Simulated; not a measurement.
**BH8NSi: ladder of methods at one geometry**

A script is to give a ladder of methods at one geometry; the system is BH8NSi. SMILES: [BH3-][NH2+][SiH3].

Computed with an electronic-structure code through its Python package. The levels of theory stand in the script.

## 1. The structure

Bond lengths: B1–N2 1.496 Å, N2–Si3 1.816 Å, B1–H4 1.194 Å, B1–H5 1.171 Å, B1–H6 1.190 Å, N2–H7 1.072 Å, N2–H8 1.023 Å, Si3–H9 1.441 Å, Si3–H10 1.452 Å, Si3–H11 1.484 Å. Angles (14 of 18 angles, heavy atoms first): B1–N2–Si3 110.8°, B1–N2–H7 106.7°, B1–N2–H8 109.4°, Si3–N2–H7 110.6°, Si3–N2–H8 111.2°, N2–B1–H4 111.4°, N2–B1–H5 113.1°, N2–B1–H6 114.5°, N2–Si3–H9 108.2°, N2–Si3–H10 108.0°, N2–Si3–H11 107.3°, H7–N2–H8 108.0°, H4–B1–H5 103.9°, H4–B1–H6 104.9°.

bh8nsi.xyz, read by the script:

```xyz
11

B     0.44450    1.24930    0.10650
N     0.34810   -0.15600    0.61020
Si   -0.66150   -1.17350   -0.50440
H    -0.63040    1.76480    0.04450
H     1.05240    1.95270    0.81880
H     0.89600    1.35130   -0.98970
H     1.34980   -0.53330    0.66240
H    -0.03730   -0.15250    1.55760
H    -1.99890   -0.63780   -0.51630
H    -0.02940   -1.16910   -1.81130
H    -0.66800   -2.55280    0.04230
```

## 2. Script

Contents of bh8nsi_methods.py:

```python
from dataclasses import dataclass

import dft


@dataclass
class Settings:
    basis_set: str = "cc-pVDZ"


cfg = Settings()


def main() -> None:
    mol = dft.Crystal.molecule_from_extxyz("bh8nsi.xyz")

    calc = mol.calculation().basis(gaussian=cfg.basis_set)

    methods = ["mp2", "ccsd", "ccsd_t"]
    reports = [calc.correlation(m).run(threads=1, backend="cpu").report for m in methods]
    print(f"Hartree-Fock reference {reports[0]['reference_energy_ev'] / 27.211386246:.6f} Ha")
    best = reports[-1]["free_energy_ev"] - reports[-1]["reference_energy_ev"]
    for method, each in zip(methods, reports):
        gained = each["free_energy_ev"] - each["reference_energy_ev"]
        print(f"{method:8s} total {each['free_energy_ev'] / 27.211386246:.6f} Ha  correlation {gained:9.4f} eV  ({100 * gained / best:.1f} % of the last)")


if __name__ == "__main__":
    main()
```

## 3. What the engine is handed

The engine receives this input (first run):

```yaml
crystal:
  periodic: [false, false, false]
  atoms:
    - { symbol: B, position_ang: [0.4445, 1.2493, 0.1065] }
    - { symbol: "N", position_ang: [0.3481, -0.156, 0.6102] }
    - { symbol: Si, position_ang: [-0.6615, -1.1735, -0.5044] }
    - { symbol: H, position_ang: [-0.6304, 1.7648, 0.0445] }
    - { symbol: H, position_ang: [1.0524, 1.9527, 0.8188] }
    - { symbol: H, position_ang: [0.896, 1.3513, -0.9897] }
    - { symbol: H, position_ang: [1.3498, -0.5333, 0.6624] }
    - { symbol: H, position_ang: [-0.0373, -0.1525, 1.5576] }
    - { symbol: H, position_ang: [-1.9989, -0.6378, -0.5163] }
    - { symbol: H, position_ang: [-0.0294, -1.1691, -1.8113] }
    - { symbol: H, position_ang: [-0.668, -2.5528, 0.0423] }
basis:
  gaussian:
    orbitals: cc-pVDZ
correlation:
  method: mp2
```

## 4. Launch

The run is started by

```sh
python bh8nsi_methods.py
```

What it wrote:

```text
Hartree-Fock reference -372.703162 Ha
mp2      total -373.102521 Ha  correlation  -10.8671 eV  (86.0 % of the last)
ccsd     total -373.156945 Ha  correlation  -12.3480 eV  (97.7 % of the last)
ccsd_t   total -373.167669 Ha  correlation  -12.6399 eV  (100.0 % of the last)
```

Run time: 10 s. Hardware: 1 thread of Arm Neoverse V1, shared host; peak memory 0.31 GiB.

## 5. Inputs of later runs

The engine's inputs for the other runs:

Run 2, against run 1:

```diff
@@ -19 +19 @@
-  method: mp2
+  method: ccsd
```

Run 3, against run 1:

```diff
@@ -19 +19 @@
-  method: mp2
+  method: ccsd_t
```

## 6. The runs side by side

One row for each of the 3 runs:

```tsv
run	method	energy (eV)	iterations in all	CPU time (s)
1	mp2	-10152.6368	11	0.97
2	ccsd	-10154.1177	17	3.5
3	ccsd_t	-10154.4096	17	5.3
```

Correlation energies (total less mean field):

```tsv
method	correlation (eV)	share of the last	miss against the last (eV)	CPU time (s)
mp2	-10.867	86.0 %	+1.773	0.97
ccsd	-12.348	97.7 %	+0.292	3.5
ccsd_t	-12.640	100.0 %	+0.000	5.3
```

## 7. What came out

| quantity | value |
| --- | --- |
| runs compared | 3 |
| correlation energy, last run | -12.640 eV |

**Reading.** mp2 catches 86 % of the correlation energy of ccsd_t. The dearest, run 3 (ccsd_t), took some 5.5 times as long as run 1 (mp2). What to keep in mind:
- The geometry is a force-field or estimated start, not a minimum of this method, and the basis set is short of its limit. A lower total doesn't mark the better method: functionals have no common bound, and MP2 and coupled cluster aren't variational.
- Inner cores stay frozen, so this is valence correlation.
- For Al to Cl the sets with a tight d function, cc-pV(X+d)Z, are usual.
